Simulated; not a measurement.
## Molecular dynamics of H5N2

Input file:

```yaml
crystal:
  periodic: [false, false, false]
  atoms:
    - { symbol: H, position_ang: [0.52971, -0.29034, 0.029034] }
    - { symbol: "N", position_ang: [0.436876, 0.027229, -1.193276] }
    - { symbol: "N", position_ang: [0.116478, -0.330335, 1.221451] }
    - { symbol: H, position_ang: [0.265842, 1.050877, -1.222859] }
    - { symbol: H, position_ang: [-0.459037, -0.374622, -1.531064] }
    - { symbol: H, position_ang: [-0.838171, -0.737312, 1.192668] }
    - { symbol: H, position_ang: [-0.0517, 0.654505, 1.504145] }
magnetization:
  spin_polarized: true
  initial_magnetization: 1
basis:
  gaussian: { orbitals: def2-SVP }
hamiltonian:
  xc: blyp
  dispersion: d4
md:
  timestep: 0.5
  n_steps: 200
  ensemble: nve
  temperature: 300.0
  initial_velocities: maxwell_boltzmann
  seed: 7643
```

Command:

```bash
$ dft run input.yaml --threads 1 --pin off --max-ram 2048MiB --backend cpu --events-out ev --progress --plain --runs-dir out
```

It starts at the highest image of a converged band. Of that band: The profile has 3 maxima (images 2, 5, 8) with wells between them (images 4, 6): this band takes more than one step, which may be the mechanism or a detour left from its start path. A vibrational analysis at the climbing image gives one clearly imaginary mode, 1228i cm⁻¹: a first-order saddle point.

Output, in part (step lines, the closing report, with atoms numbered from 0):

```
md step     0: t =     0.00 fs  T =   300.0 K  F+E_penalty+E_count = -3055.72678616 eV  E_kin = 0.193890 eV  conserved = -3055.53289616 eV  (28 SCF iters)
md step     1: t =     0.50 fs  T =   290.9 K  F+E_penalty+E_count = -3055.72074635 eV  E_kin = 0.188026 eV  conserved = -3055.53272065 eV  (33 SCF iters)
md step     2: t =     1.00 fs  T =   266.3 K  F+E_penalty+E_count = -3055.70446750 eV  E_kin = 0.172084 eV  conserved = -3055.53238315 eV  (33 SCF iters)
md step     3: t =     1.50 fs  T =   233.7 K  F+E_penalty+E_count = -3055.68307459 eV  E_kin = 0.151067 eV  conserved = -3055.53200768 eV  (33 SCF iters)
md step     4: t =     2.00 fs  T =   202.2 K  F+E_penalty+E_count = -3055.66240166 eV  E_kin = 0.130702 eV  conserved = -3055.53169968 eV  (32 SCF iters)
md step     5: t =     2.50 fs  T =   179.1 K  F+E_penalty+E_count = -3055.64729686 eV  E_kin = 0.115768 eV  conserved = -3055.53152836 eV  (33 SCF iters)
md step     6: t =     3.00 fs  T =   168.6 K  F+E_penalty+E_count = -3055.64048077 eV  E_kin = 0.108956 eV  conserved = -3055.53152442 eV  (33 SCF iters)
md step     7: t =     3.50 fs  T =   170.7 K  F+E_penalty+E_count = -3055.64203058 eV  E_kin = 0.110349 eV  conserved = -3055.53168198 eV  (32 SCF iters)
[... lines left out ...]
md step   197: t =    98.50 fs  T =   118.6 K  F+E_penalty+E_count = -3055.60777284 eV  E_kin = 0.076654 eV  conserved = -3055.53111926 eV  (32 SCF iters)
md step   198: t =    99.00 fs  T =   125.3 K  F+E_penalty+E_count = -3055.61238477 eV  E_kin = 0.080998 eV  conserved = -3055.53138675 eV  (32 SCF iters)
md step   199: t =    99.50 fs  T =   154.3 K  F+E_penalty+E_count = -3055.63180960 eV  E_kin = 0.099744 eV  conserved = -3055.53206549 eV  (32 SCF iters)
md step   200: t =   100.00 fs  T =   190.0 K  F+E_penalty+E_count = -3055.65557154 eV  E_kin = 0.122792 eV  conserved = -3055.53277978 eV  (40 SCF iters)
Total energy: -3055.65583793 eV, -112.2932808459 hartree
Atom 0 at     1.026299    -0.337358    -0.785498 Å, force     0.745928    -0.574701     0.279843 eV/Å
Atom 1 at     0.486130     0.106375    -1.526571 Å, force     0.680911    -0.175667    -0.124738 eV/Å
Atom 2 at     0.025848    -0.381786     1.553802 Å, force     1.035426     0.205441    -0.227550 eV/Å
Atom 3 at     0.008354     0.777148    -0.938736 Å, force    -0.987264     0.720932     0.071590 eV/Å
Atom 4 at    -0.171788    -0.630391    -1.797081 Å, force    -0.482605     0.012179    -0.012547 eV/Å
Atom 5 at    -0.990840    -0.490164     1.596380 Å, force    -0.917642    -0.054005     0.048757 eV/Å
Atom 6 at     0.149577     0.599035     1.909976 Å, force    -0.074755    -0.134179    -0.035355 eV/Å
Dipole moment:    -0.408694     0.103680     0.286666 e Å
```

The steps, from the saved trajectory:

| time (fs) | T (K) | potential energy less start (eV) | conserved less start (meV/atom) |
| --- | --- | --- | --- |
| 0.0 | 300 | 0.000 | 0.00 |
| 3.0 | 169 | 0.086 | 0.20 |
| 6.0 | 189 | 0.072 | 0.07 |
| 9.0 | 236 | 0.042 | 0.08 |
| 12.0 | 246 | 0.036 | 0.14 |
| 15.0 | 246 | 0.035 | 0.06 |
| 18.0 | 257 | 0.029 | 0.16 |
| 21.0 | 312 | -0.007 | 0.08 |
| 24.0 | 319 | -0.012 | 0.08 |
| 27.0 | 239 | 0.041 | 0.23 |
| 30.0 | 425 | -0.081 | -0.08 |
| 33.0 | 301 | 0.001 | 0.21 |
| 36.0 | 369 | -0.045 | -0.05 |
| 39.0 | 247 | 0.035 | 0.14 |
| 42.0 | 268 | 0.021 | 0.12 |
| 45.0 | 300 | 0.001 | 0.04 |
| 48.0 | 205 | 0.063 | 0.22 |
| 51.0 | 317 | -0.011 | -0.07 |
| 54.0 | 169 | 0.086 | 0.19 |
| 57.0 | 187 | 0.073 | 0.02 |
| 60.0 | 205 | 0.061 | -0.02 |
| 63.0 | 145 | 0.102 | 0.20 |
| 66.0 | 267 | 0.021 | -0.07 |
| 69.0 | 99 | 0.132 | 0.22 |
| 72.0 | 151 | 0.097 | 0.08 |
| 75.0 | 158 | 0.093 | 0.08 |
| 78.0 | 97 | 0.133 | 0.20 |
| 81.0 | 233 | 0.043 | -0.08 |
| 84.0 | 118 | 0.119 | 0.20 |
| 87.0 | 177 | 0.079 | -0.03 |
| 90.0 | 126 | 0.112 | 0.02 |
| 93.0 | 96 | 0.134 | 0.21 |
| 96.0 | 263 | 0.023 | -0.07 |
| 99.0 | 125 | 0.114 | 0.22 |

The run went to its last step. The conserved energy stayed within 0.28 meV per atom of its start (net change 0.017 meV per atom), so the integration is sound. The temperature averaged 0.57 of the 300 K drawn at the start: a run that starts near a minimum puts about half its kinetic energy into the potential. A run of 0.1 ps of so small a system gives no equilibrium averages.

The step under study would form H1–N3 and break H1–N2. These pairs go: H1–N3 1.26 → 2.54 Å, H1–N2 1.27 → 1.02 Å. In the last frame they stand as before the step (other bonds may differ from the relaxed reactants and products). It ends as H2N + H3N. Pairs count as bonded within 1.25 times the sum of covalent radii (0.12 Å more for H–H).

Last frame:

```xyz
7
Properties=species:S:1:pos:R:3
H 1.026 -0.337 -0.785
N 0.486 0.106 -1.527
N 0.026 -0.382 1.554
H 0.008 0.777 -0.939
H -0.172 -0.630 -1.797
H -0.991 -0.490 1.596
H 0.150 0.599 1.910
```

The run took 5.1 min on 1 CPU thread of a shared host.
